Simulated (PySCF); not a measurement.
CHO, SMILES O=[CH] (connectivity only; charge and spin as stated), charge +1, multiplicity 1. Heavy atoms are numbered as in [CH:1]=[O:2]. Hydrogens are named by the atom that carries them.

Coordinates come from a r2SCAN-D4/def2-TZVPD optimisation. The isomer is the one that the SMILES or the coordinates give; other isomers of the formula were not compared.

Level of theory: ωB97X/def2-TZVPD (PySCF).

ESP charges are fitted to the potential on shells at 1.4 to 2.0 van der Waals radii. Atomic charges (e), one atom of each kind:

```
atom     meta-Löwdin   IAO  ESP fit
-------  -----------  ----  -------
C1 (CH)            …  0.58     0.52
O2                 …  0.07     0.12
H on C1            …  0.35     0.36
```

Task: Some entries are withheld; supply them. (The exact figures need the calculation; the answer reports its results.)

Result: 
- C1 (CH), meta-Löwdin: 0.59
- O2, meta-Löwdin: 0.11
- H on C1, meta-Löwdin: 0.31
